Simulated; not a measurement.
# doublet CH5FSi−: levels of theory compared

Wanted: a comparison of 6 runs (UB3LYP/6-31G*, U-r2SCAN/6-311+G**, UB2PLYP/6-311+G**, UBHLYP/6-311+G**, UCAM-B3LYP/6-311+G**, UCCSD/6-311+G**) of doublet CH5FSi−. 

The results are computed with an electronic-structure code.

74 further runs of the same task are left out: 1 that didn't finish, 73 set aside as unsound or not needed.

## 1. Starting point

The species is CH5FSi− (8 atoms), meant as a doublet with charge -1. SMILES of the parent species: `C[SiH2]F`. The shape is that of a PBE0-D4/def2-TZVP optimisation. That shape belongs to the parent species and isn't relaxed for this state.

Bond lengths: C1–Si2 1.853 Å, Si2–F3 1.604 Å, C1–H4 1.092 Å, C1–H5 1.094 Å, C1–H6 1.092 Å, Si2–H7 1.485 Å, Si2–H8 1.485 Å. Some angles: C1–Si2–F3 109.4°, C1–Si2–H7 111.5°, C1–Si2–H8 111.5°, F3–Si2–H7 107.3°, F3–Si2–H8 107.3°, Si2–C1–H4 111.0°, Si2–C1–H5 110.1°, Si2–C1–H6 111.1°, H7–Si2–H8 109.7°, H4–C1–H5 108.1°.

## 2. The energy at UB3LYP/6-31G(d) (spherical functions) (run 1)

in.yaml reads:

```yaml
crystal:
  periodic: [false, false, false]
  atoms:
    - {symbol: C, position_ang: [-0.521400, 0.700300, -0.437000]}
    - {symbol: Si, position_ang: [0.448400, -0.642000, 0.395200]}
    - {symbol: F, position_ang: [1.946500, -0.649600, -0.178800]}
    - {symbol: H, position_ang: [-0.562400, 0.542500, -1.517100]}
    - {symbol: H, position_ang: [-1.546700, 0.713200, -0.056500]}
    - {symbol: H, position_ang: [-0.077200, 1.680300, -0.248400]}
    - {symbol: H, position_ang: [0.538700, -0.420800, 1.860700]}
    - {symbol: H, position_ang: [-0.133700, -1.981200, 0.126000]}
basis:
  gaussian: {orbitals: 6-31G_st_-spherical.json}
total_charge: -1
magnetization: {spin_polarized: true, initial_magnetization: 1}
hamiltonian: {xc: {name: B3LYP}}
accuracy: high
output: {orbitals: {seedname: orbitals}}
```

The basis set 6-31G* is read from a file made from the Basis Set Exchange's data (not shown).

The run is started by

```
$ dft run in.yaml --threads 1 --pin off --max-ram 3480MiB --events-out events.jsonl --progress --plain --runs-dir runs
```

Standard output:

```text
Warning: RAYON_NUM_THREADS=1 ignored (pool sized by the plan → 1); use --threads N
Functional definition: B3LYP
  name "B3LYP"
  parameter a0 = 0.2
  parameter ax = 0.72
  parameter ac = 0.81
  exchange = (1 - a0 - ax)*slater_x + ax*b88_x + a0*exact_x
  correlation = (1 - ac)*vwn_rpa_c + ac*lyp_c
1292 factors; integrals over basis functions are off by at most 3.8e-9 eV
mean field evaluation 1: about -11709.0995 eV, gradient 2.3e1 eV
mean field evaluation 2: about -11707.5052 eV, gradient 3.0e1 eV
mean field evaluation 4: about -11711.6640 eV, gradient 1.3e0 eV
mean field evaluation 8: about -11711.8602 eV, gradient 8.2e-2 eV
mean field evaluation 16: about -11711.8608 eV, gradient 1.0e-3 eV
mean field evaluation 32: about -11711.4152 eV, gradient 3.0e0 eV
mean field -11711.86082944 eV, -430.4029468974 hartree, gradient 3.6e-8 eV, S^2 0.751248; 3 other end points of the search recorded, 0 dependent functions left out
reference -11711.86086824 eV, -430.4029483235 hartree; 18, 17 occupied and 38, 39 virtual orbitals, 1292 factors
Total energy: -11711.86086824 eV, -430.4029483235 hartree
```

It took 6.6 s on 1 thread of Intel Xeon 6975P-C (Granite Rapids), shared host; peak memory 0.24 GiB.

## 3. A single-point energy at U-r2SCAN/6-311+G(d,p) (run 2)

input.yaml reads:

```yaml
crystal:
  periodic: [false, false, false]
  atoms:
    - {symbol: C, position_ang: [-0.521400, 0.700300, -0.437000]}
    - {symbol: Si, position_ang: [0.448400, -0.642000, 0.395200]}
    - {symbol: F, position_ang: [1.946500, -0.649600, -0.178800]}
    - {symbol: H, position_ang: [-0.562400, 0.542500, -1.517100]}
    - {symbol: H, position_ang: [-1.546700, 0.713200, -0.056500]}
    - {symbol: H, position_ang: [-0.077200, 1.680300, -0.248400]}
    - {symbol: H, position_ang: [0.538700, -0.420800, 1.860700]}
    - {symbol: H, position_ang: [-0.133700, -1.981200, 0.126000]}
basis:
  gaussian: {orbitals: 6-311+G_st__st_-spherical.json}
total_charge: -1
magnetization: {spin_polarized: true, initial_magnetization: 1}
hamiltonian: {xc: {name: r2SCAN}}
accuracy: high
output: {orbitals: {seedname: orbitals}}
```

The basis set 6-311+G** is read from a file made from the Basis Set Exchange's data (not shown).

The run is started by

```
$ dft run input.yaml --threads 1 --pin off --max-ram 3480MiB --events-out events.jsonl --progress --plain --runs-dir runs
```

Standard output:

```text
Warning: RAYON_NUM_THREADS=1 ignored (pool sized by the plan → 1); use --threads N
Functional definition: r2SCAN
  name "r2SCAN"
  parameter k0 = 0.174
  parameter k1 = 0.065
  parameter a1 = 4.9479
  exchange = r2scan_x(k0 = k0, k1 = k1, a1 = a1)
  correlation = r2scan_c
1999 factors; integrals over basis functions are off by at most 5.8e-9 eV
mean field evaluation 1: about -11706.3715 eV, gradient 3.5e1 eV
mean field evaluation 2: about -11696.1608 eV, gradient 5.6e1 eV
mean field evaluation 4: about -11712.4676 eV, gradient 3.5e0 eV
mean field evaluation 8: about -11712.5188 eV, gradient 1.3e-1 eV
mean field evaluation 16: about -11712.5212 eV, gradient 8.2e-3 eV
mean field evaluation 32: about -11712.5212 eV, gradient 2.7e-7 eV
mean field evaluation 64: about -11712.4986 eV, gradient 5.6e-1 eV
mean field -11712.52120319 eV, -430.4272151852 hartree, gradient 4.5e-8 eV, S^2 0.750460; 9 other end points of the search recorded, 0 dependent functions left out
reference -11712.52121716 eV, -430.4272156987 hartree; 18, 17 occupied and 86, 87 virtual orbitals, 1999 factors
Total energy: -11712.52121716 eV, -430.4272156987 hartree
```

Run time: 35 s. Hardware: 1 thread of Intel Xeon 6975P-C (Granite Rapids), shared host; peak memory 0.5 GiB.

Run 3 isn't shown in full; the table further down has it.

## 4. The energy at UBHLYP/6-311+G(d,p) (run 4)

Edit in.yaml of step 2 so:

```diff
@@ -12,7 +12,12 @@
 basis:
-  gaussian: {orbitals: 6-31G_st_-spherical.json}
+  gaussian:
+    orbitals: 6-311+G_st__st_-spherical.json
 total_charge: -1
-magnetization: {spin_polarized: true, initial_magnetization: 1}
-hamiltonian: {xc: {name: B3LYP}}
+magnetization:
+  spin_polarized: true
+  initial_magnetization: 1
+hamiltonian:
+  xc: {name: BHLYP}
 accuracy: high
-output: {orbitals: {seedname: orbitals}}
+output:
+  orbitals: {seedname: orbitals}
```

The basis set 6-311+G** is read from a file made from the Basis Set Exchange's data (not shown).

The run is started by

```
$ dft run in.yaml --threads 1 --pin off --max-ram 3480MiB --events-out events.jsonl --progress --plain --runs-dir runs
```

Standard output:

```text
Warning: RAYON_NUM_THREADS=1 ignored (pool sized by the plan → 1); use --threads N
Functional definition: BHLYP
  name "BHLYP"
  parameter a = 0.5
  exchange = (1 - a)*b88_x + a*exact_x
  correlation = lyp_c
1999 factors; integrals over basis functions are off by at most 5.8e-9 eV
mean field evaluation 1: about -11710.4861 eV, gradient 2.3e1 eV
mean field evaluation 2: about -11711.1133 eV, gradient 2.2e1 eV
mean field evaluation 4: about -11713.2653 eV, gradient 1.2e0 eV
mean field evaluation 8: about -11713.3356 eV, gradient 1.1e-1 eV
mean field evaluation 16: about -11713.3413 eV, gradient 7.1e-3 eV
mean field evaluation 32: about -11713.3413 eV, gradient 7.7e-6 eV
mean field -11713.34130124 eV, -430.4573532326 hartree, gradient 5.3e-8 eV, S^2 0.750210; 6 other end points of the search recorded, 0 dependent functions left out
reference -11713.34132591 eV, -430.4573541394 hartree; 18, 17 occupied and 86, 87 virtual orbitals, 1999 factors
Total energy: -11713.34132591 eV, -430.4573541394 hartree
```

Run time: 17 s. Hardware: 1 thread of Intel Xeon 6975P-C (Granite Rapids), shared host; peak memory 0.44 GiB.

Run 5 isn't shown in full; the table further down has it.

## 5. A single-point energy at UCCSD/6-311+G(d,p) (run 6)

job.yaml reads:

```yaml
crystal:
  periodic: [false, false, false]
  atoms:
    - {symbol: C, position_ang: [-0.521400, 0.700300, -0.437000]}
    - {symbol: Si, position_ang: [0.448400, -0.642000, 0.395200]}
    - {symbol: F, position_ang: [1.946500, -0.649600, -0.178800]}
    - {symbol: H, position_ang: [-0.562400, 0.542500, -1.517100]}
    - {symbol: H, position_ang: [-1.546700, 0.713200, -0.056500]}
    - {symbol: H, position_ang: [-0.077200, 1.680300, -0.248400]}
    - {symbol: H, position_ang: [0.538700, -0.420800, 1.860700]}
    - {symbol: H, position_ang: [-0.133700, -1.981200, 0.126000]}
basis:
  gaussian:
    orbitals: 6-311+G_st__st_-spherical.json
magnetization:
  spin_polarized: true
  initial_magnetization: 1
accuracy: high
total_charge: -1
correlation:
  method: ccsd
  frozen_orbitals: {C: 1, F: 1, H: 0, Si: 5}
scf:
  omitted_lower_state_checks: [cluster_reference, increment]
```

The basis set 6-311+G** is read from a file made from the Basis Set Exchange's data (not shown).

The run is started by

```
$ dft run job.yaml --threads 1 --pin off --max-ram 3480MiB --events-out events.jsonl --progress --plain --runs-dir runs
```

Standard output:

```text
Warning: RAYON_NUM_THREADS=1 ignored (pool sized by the plan → 1); use --threads N
[... 15 lines left out ...]
7 core orbitals not correlated: weight in the atoms' cores, before any rotation towards them, 1.000 or more for the frozen orbitals, at most 0.000 for the correlated occupied ones
[... 36 lines left out ...]
Total energy: -11693.25181877 eV, -429.7190783692 hartree
Checks for a lower state left out: cluster_reference, increment
```

Run time: 66 s. Hardware: 1 thread of Intel Xeon 6975P-C (Granite Rapids), shared host; peak memory 1.6 GiB.

## 6. Overview of the runs

```
run                                level  frozen core orbitals  energy (Eh)  HOMO energy (eV)  LUMO energy (eV)   ⟨S²⟩  wall time
  1  UB3LYP/6-31G* (spherical functions)                     –  -430.402948              5.03              6.92  0.751      6.6 s
  2                   U-r2SCAN/6-311+G**                     –  -430.427216              2.35              2.89  0.750       35 s
  3                    UB2PLYP/6-311+G**                     7  -430.277047              1.92              3.82  0.750       22 s
  4                     UBHLYP/6-311+G**                     –  -430.457354              1.91              3.68  0.750       17 s
  5                 UCAM-B3LYP/6-311+G**                     –  -430.482356              1.63              3.76  0.750       23 s
  6                      UCCSD/6-311+G**                     7  -429.719078                 –                 –  0.750       66 s
```

## 7. Outcome

```
                                          quantity          value
                               run 6: total energy  -429.71908 Eh
run 6: correlation energy (7 core orbitals frozen)     -509.4 mEh
          run 6: ⟨S²⟩ of the reference determinant          0.750
                              run 6: T1 diagnostic          0.025
```

**Reading.** Totals of different functionals can't be ranked against each other. In runs 1, 2, 3, 4, 5 the HOMO lies above zero, so the outermost electron may be held by the basis alone. All runs together took 2.8 min, the longest 66 s.
